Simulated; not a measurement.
Consider the substitution at a C–C bond: `COCCO` + H–F → `COCF` + CH₃OH.

Isolated molecules relaxed with PBE0-D4/def2-TZVP; ΔE leaves out vibrations. CCSD(T)/CBS adds triple-zeta CCSD(T) − MP2 to the extrapolated MP2 energy (def2 sets, frozen cores). This one scheme is used for every species. Functionals use def2-TZVPP. One conformer a species, not always the lowest.

```json
{"species": "`COCCO`", "r2SCAN-D4 energy (Eh)": "-269.52076"}
{"species": "H–F", "r2SCAN-D4 energy (Eh)": "-100.44667"}
{"species": "`COCF`", "r2SCAN-D4 energy (Eh)": "-254.25181"}
{"species": "CH₃OH", "r2SCAN-D4 energy (Eh)": "-115.70611"}
```

(1) Work out ΔE.

Largest T1 diagnostic among the species: 0.011.

Results:

(1) ΔE = (-254.25181) + (-115.70611) − (-269.52076) − (-100.44667) = 0.00951 Eh = +0.26 eV. CCSD(T)/CBS gives +0.40 eV.

The D4 term adds +0.08 eV with B3LYP and +0.04 eV with PBE0; it sums over pairs of atoms, weighted by their polarisabilities, and B3LYP, whose exchange is more repulsive, gets the larger term. In def2-TZVPP, CCSD(T) changes the Hartree–Fock value by +0.24 eV (the triples alone add +0.02 eV) and MP2 changes it by +0.32 eV.

B3LYP here is the variant with VWN-RPA as its local correlation; programs differ in this.

Wall-clock times of runs on species here (2 to 13 atoms): PBE0-D4/def2-TZVPP single point (4 runs), 0.15 to 4.1 s each; PBE0-D4/def2-TZVP vibrational analysis (3 runs), 1.2 to 52 s each. They ran on 2 to 4 threads of AMD EPYC 7R13 or Arm Neoverse V1 (where recorded). Some hosts were shared with other jobs. The program was a development build.
